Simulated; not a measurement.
Program: an electronic-structure code.

The input (input.yaml):

```yaml
crystal:
  periodic: [false, false, false]
  atoms:
    - { symbol: Al, position_ang: [0.547546, -0.033014, 0.001182] }
    - { symbol: "N", position_ang: [0.872262, -0.081051, 1.744923] }
    - { symbol: H, position_ang: [0.205236, -0.26767, 2.487293] }
    - { symbol: H, position_ang: [1.790982, 0.081999, 2.146899] }
    - { symbol: H, position_ang: [1.707132, 0.273813, -1.013775] }
    - { symbol: O, position_ang: [-1.003203, -0.310419, -0.651272] }
    - { symbol: H, position_ang: [-1.826555, -0.510359, -0.20035] }
basis:
  gaussian: { orbitals: def2-SVP }
hamiltonian:
  xc: b3lyp
  dispersion: d4
neb:
  order_check: false
  images: 5
  f_tol: 0.05
  max_iterations: 8
  optimiser: fire
  climbing: immediate
  final_atoms:
    - { symbol: Al, position_ang: [0.20564006, 0.05273675, -1.07283089] }
    - { symbol: "N", position_ang: [1.1970584, 0.11543468, 1.14442494] }
    - { symbol: H, position_ang: [0.57217659, 0.61209669, 1.7850268] }
    - { symbol: H, position_ang: [1.29809371, -0.83427073, 1.51281603] }
    - { symbol: H, position_ang: [2.11534529, 0.56150811, 1.20336389] }
    - { symbol: O, position_ang: [-1.25095861, -0.52837781, -0.37398435] }
    - { symbol: H, position_ang: [-1.84395543, -0.82582869, 0.31608359] }
  initial_path:
    images:
      - { positions_ang: [[0.547546, -0.033014, 0.001182], [0.872262, -0.081051, 1.744923], [0.205236, -0.26767, 2.487293], [1.790982, 0.081999, 2.146899], [1.707132, 0.273813, -1.013775], [-1.003203, -0.310419, -0.651272], [-1.826555, -0.510359, -0.20035]] }
      - { positions_ang: [[0.36560863, -0.02372418, 0.00018131], [1.04118936, -0.05312509, 1.69988411], [0.3032072, -0.26319368, 2.37224413], [1.94660863, 0.14562049, 2.1437273], [1.72161006, 0.17650816, -0.61053913], [-1.18173583, -0.20782552, -0.73200975], [-1.90308806, -0.62096118, -0.35858796]] }
      - { positions_ang: [[0.18367125, -0.01443436, -0.00081939], [1.21011673, -0.02519919, 1.65484521], [0.4011784, -0.25871736, 2.25719526], [2.10223526, 0.20924197, 2.1405556], [1.73608812, 0.07920333, -0.20730326], [-1.36026865, -0.10523205, -0.81274751], [-1.97962112, -0.73156335, -0.51682591]] }
      - { positions_ang: [[0.00173388, -0.00514453, -0.00182008], [1.37904409, 0.00272672, 1.60980632], [0.4991496, -0.25424104, 2.1421464], [2.2578619, 0.27286346, 2.13738389], [1.75056618, -0.01810151, 0.1959326], [-1.53880148, -0.00263857, -0.89348526], [-2.05615418, -0.84216553, -0.67506387]] }
      - { positions_ang: [[0.0697026, 0.01414923, -0.35882369], [1.31838219, 0.04029604, 1.4546792], [0.52349193, 0.0345382, 2.02310653], [1.93793917, -0.09618127, 1.9291946], [1.87215922, 0.1751017, 0.53174303], [-1.44285386, -0.17788498, -0.72031829], [-1.98542126, -0.83671991, -0.34468138]] }
      - { positions_ang: [[0.13767133, 0.03344299, -0.71582729], [1.2577203, 0.07786536, 1.29955207], [0.54783426, 0.32331745, 1.90406666], [1.61801644, -0.465226, 1.72100532], [1.99375225, 0.36830491, 0.86755346], [-1.34690623, -0.3531314, -0.54715132], [-1.91468834, -0.8312743, -0.0142989]] }
      - { positions_ang: [[0.20564006, 0.05273675, -1.07283089], [1.1970584, 0.11543468, 1.14442494], [0.57217659, 0.61209669, 1.7850268], [1.29809371, -0.83427073, 1.51281603], [2.11534529, 0.56150811, 1.20336389], [-1.25095861, -0.52837781, -0.37398435], [-1.84395543, -0.82582869, 0.31608359]] }
  spring: -5.0
```

Run as:

```bash
$ dft run input.yaml --threads 1 --pin off --max-ram 2048MiB --backend cpu --events-out ev --progress --plain --runs-dir out
```

What does the program answer?

The input was rejected before any iteration.

```
Error: invalid value for `neb.spring`: must be finite and > 0; got -5 eV/Å²
```

Time and hardware: the B3LYP-D4/def2-SVP path search behind this (7 atoms in its input) lasted 0.03 s of wall time on one thread of Arm Neoverse V1. The host was shared with other jobs. The program was a development build.
